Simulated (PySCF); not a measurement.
Several orderings of computed values.

Each SMILES stands for a single optimised conformer of the isolated species (atoms past krypton carry core potentials, spin–orbit coupling is left out); the electronic structure was computed with PySCF and density fitting.

The conformers computed, where there is a choice (atom-mapped SMILES and torsion angles):
- `[CH3:1][CH2:2][CH2:3][BH:4][PH:5][SiH3:6]`: C1–C2–C3–B4 -65°, C2–C3–B4–P5 149°, C3–B4–P5–Si6 -135°
- `[CH3:1][C@@H:2]([F:3])[S@@:4]([CH3:5])=[O:6]`: C1–C2–S4–C5 -69°
- `[SiH3:1][PH:2][SiH2:3][Cl:4]`: Si1–P2–Si3–Cl4 43°

Question: Rank by HOMO–LUMO gap, lowest first (CAM-B3LYP/def2-SVPD at PBE0-D3(BJ)/def2-SVP geometries).
A. `S=C1SCCS1` (C3H4S3)
B. `C(CC)BP[SiH3]` (C3H12BPSi)
C. `N#N` (N2)
D. `Cl[C@H]1CC12CCC2` (C6H9Cl)
E. `C[SiH]1C[SiH2]C1` (C3H10Si2)
F. `[C]([GeH2][C]#C)#N` (C3H3GeN)
G. `[K][Br]` (KBr)

Answer: G (6.01 eV), A (6.82 eV), B (8.17 eV), E (9.93 eV), D (10.30 eV), F (10.44 eV), C (14.59 eV).

Question: Rank by lowest singlet excitation, lowest first (TDDFT CAM-B3LYP/def2-SVPD at PBE0-D3(BJ)/def2-SVP geometries).
A. `N#N` (N2)
B. `S=C1SCCS1` (C3H4S3)
C. `[K][Br]` (KBr)
D. `CCCBP[SiH3]` (C3H12BPSi)
E. `[C]([GeH2][C]#N)#C` (C3H3GeN)
F. `C[SiH]1C[SiH2]C1` (C3H10Si2)
G. `Cl[C@@H]1C2(C1)CCC2` (C6H9Cl)

Answer: B (2.82 eV), C (3.84 eV), D (4.89 eV), E (6.03 eV), F (6.64 eV), G (6.84 eV), A (9.27 eV).

Question: Rank by lowest triplet excitation (Tamm–Dancoff), highest first (TDA CAM-B3LYP/def2-SVPD at PBE0-D3(BJ)/def2-SVP geometries).
A. `CCCBP[SiH3]`
B. `C[SiH]1C[SiH2]C1`
C. `[K][Br]`
D. `C#[C][GeH2][C]#N`

Answer: B (6.42 eV), D (4.96 eV), A (3.97 eV), C (3.79 eV).

Give the two extremes of that set in kJ/mol.

`[K][Br]`: 366 kJ/mol; `C[SiH]1C[SiH2]C1`: 619 kJ/mol.

Question: Rank by static isotropic polarisability, highest first (CAM-B3LYP/def2-SVPD at PBE0-D3(BJ)/def2-SVP geometries).
A. `C[SiH]1C[SiH2]C1` (C3H10Si2)
B. `N#N` (N2)
C. `[K][Br]` (KBr)
D. `S=C1SCCS1` (C3H4S3)
E. `C#[C][GeH2][C]#N` (C3H3GeN)
F. `CCCBP[SiH3]` (C3H12BPSi)

Answer: F (109.1 au), D (98.3 au), A (87.3 au), E (64.5 au), C (44.8 au), B (11.0 au).

Question: Rank by smallest rotational constant, lowest first (PBE0-D3(BJ)/def2-SVP).
A. `Cl[SiH2]P[SiH3]` (ClH6PSi2)
B. `Cl[C@H]1CC12CCC2` (C6H9Cl)
C. `C[SiH]1C[SiH2]C1` (C3H10Si2)
D. `C#[C][GeH2][C]#N` (C3H3GeN)
E. `[H][In-]([H])([H])[CH3]` ([CH6In]-)
F. `C[C@@H](F)[S@@](C)=O` (C3H7FOS)
G. `N#N` (N2)
H. `[K][Br]` (KBr)

Answer: A (1.161 GHz), B (1.274 GHz), D (1.628 GHz), C (1.895 GHz), F (1.989 GHz), H (2.405 GHz), E (6.314 GHz), G (59.895 GHz).

Question: Rank by electronic spatial extent ⟨r²⟩ about the centre of nuclear charge, highest first (CAM-B3LYP/def2-SVPD at PBE0-D3(BJ)/def2-SVP geometries).
A. `C[SiH]1C[SiH2]C1` (C3H10Si2)
B. `S=C1SCCS1` (C3H4S3)
C. `N#N` (N2)
D. `[K][Br]` (KBr)
E. `C#[C][GeH2][C]#N` (C3H3GeN)
F. `B(CCC)P[SiH3]` (C3H12BPSi)

Answer: F (1455 bohr²), B (984 bohr²), A (760 bohr²), E (688 bohr²), D (417 bohr²), C (39 bohr²).

By how much do the two ends of that ranking differ?

By 1416 bohr², between `CCCBP[SiH3]` and `N#N` (N2).

Wall time of the runs: PBE0-D3(BJ)/def2-SVP geometry optimisation (8 runs, 2 to 16 atoms), 1.4 to 59 s each; TDDFT CAM-B3LYP/def2-SVPD (7 runs, 2 to 18 atoms), 1.8 s to 2 min each. They ran on one thread of various Arm Neoverse and Intel Xeon processors (where recorded). The times give a sense of scale, and aren't a controlled comparison. Some hosts were shared with other jobs, which can slow a run.
